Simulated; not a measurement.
The gradient vanishes at this geometry of H2Si (point group C2v).

```xyz
3

Si     0.0040     0.6917     0.0244
H     -1.1107    -0.3396    -0.0073
H      1.1067    -0.3521    -0.0172
```
Charge 0, spin multiplicity 1.

Problem. Is this stationary point a minimum or a saddle point for r2SCAN/def2-TZVP, unrestricted? Give the evidence from the Hessian.

Solution. Minimum. Vibrational wavenumbers (cm⁻¹): 896, 2049, 2069. No other multiplicity that converged ends lower. <S²> is 0.26 against 0.00 for a pure state.
